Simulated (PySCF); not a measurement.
Molfile (atoms numbered from 1):
```
C6H12
     RDKit          3D

 18 17  0  0  0  0  0  0  0  0999 V2000
   -2.8224   -0.4242   -0.0435 C   0  0  0  0  0  0  0  0  0  0  0  0
   -1.7961    0.4005    0.1099 C   0  0  0  0  0  0  0  0  0  0  0  0
   -0.5625    0.4091   -0.7272 C   0  0  0  0  0  0  0  0  0  0  0  0
    0.7236    0.1619    0.0686 C   0  0  0  0  0  0  0  0  0  0  0  0
    0.7300   -1.2225    0.6974 C   0  0  0  0  0  0  0  0  0  0  0  0
    1.9423    0.3652   -0.8180 C   0  0  0  0  0  0  0  0  0  0  0  0
   -2.8295   -1.1767   -0.8263 H   0  0  0  0  0  0  0  0  0  0  0  0
   -3.6923   -0.3766    0.6011 H   0  0  0  0  0  0  0  0  0  0  0  0
   -1.8301    1.1377    0.9116 H   0  0  0  0  0  0  0  0  0  0  0  0
   -0.6473   -0.3430   -1.5203 H   0  0  0  0  0  0  0  0  0  0  0  0
   -0.4765    1.3838   -1.2240 H   0  0  0  0  0  0  0  0  0  0  0  0
    0.7601    0.9055    0.8760 H   0  0  0  0  0  0  0  0  0  0  0  0
    1.6426   -1.3875    1.2752 H   0  0  0  0  0  0  0  0  0  0  0  0
    0.6818   -1.9947   -0.0775 H   0  0  0  0  0  0  0  0  0  0  0  0
   -0.1256   -1.3667    1.3599 H   0  0  0  0  0  0  0  0  0  0  0  0
    1.9676    1.3738   -1.2385 H   0  0  0  0  0  0  0  0  0  0  0  0
    2.8686    0.2088   -0.2598 H   0  0  0  0  0  0  0  0  0  0  0  0
    1.9348   -0.3437   -1.6521 H   0  0  0  0  0  0  0  0  0  0  0  0
  1  2  2  0
  2  3  1  0
  3  4  1  0
  4  5  1  0
  4  6  1  0
  1  7  1  0
  1  8  1  0
  2  9  1  0
  3 10  1  0
  3 11  1  0
  4 12  1  0
  5 13  1  0
  5 14  1  0
  5 15  1  0
  6 16  1  0
  6 17  1  0
  6 18  1  0
M  END
```

- coordinates at the PBE0-D3(BJ)/def2-TZVP level
- shielding tensors at PBE0/pcSseg-2 (GIAO)
- code: PySCF 2.14.0 with density-fitted response routines
- one averaged value for each set of equivalent atoms, single conformer, no relativistic terms, gas phase

δ = σ(ref) − σ, references computed at the same level: TMS for $^{13}$C (σ = 186.03 ppm), $^{1}$H (σ = 31.52 ppm).

| atoms | nucleus | count | δ (ppm) |
| --- | --- | --- | --- |
| H12 | $^{1}$H | 1 | 1.58 |
| H9 | $^{1}$H | 1 | 6.17 |
| H13/H14/H15/H16/H17/H18 | $^{1}$H | 6 | 0.89 |
| C2 | $^{13}$C | 1 | 153.7 |
| C1 | $^{13}$C | 1 | 125.5 |
| H10/H11 | $^{1}$H | 2 | 2.02 |
| C5/C6 | $^{13}$C | 2 | ? |
| C4 | $^{13}$C | 1 | 32.6 |
| C3 | $^{13}$C | 1 | 50.4 |
| H8 | $^{1}$H | 1 | ? |
| H7 | $^{1}$H | 1 | ? |

Q: Complete the table.

A: 
- C5/C6: 24.9 ppm, methyl carbon; a saturated carbon with 1 carbon neighbour and no heteroatom attached
- H7: 5.37 ppm, hydrogen on a terminal =CH2 carbon; olefinic region
- H8: 5.35 ppm, hydrogen on a terminal =CH2 carbon; a vinylic proton, deshielded by the sp2 carbon and the C=C anisotropy

Shifts are as computed. Against solution values, carbons near 30 ppm lie about +3 ppm off and those near 130 ppm about +9 ppm. Of 1309 compounds with measured shifts, 239 miss one by over three times the rms of a fit or turn the order of signals round; such compounds aren't used in these exercises.

The PBE0/pcSseg-2 NMR shielding run behind this (18 atoms in its input) took 3.5 min (wall time) on 2 threads of Intel Xeon at 2.5 GHz, with a peak memory of 2.7 GiB. The host was shared with other jobs.
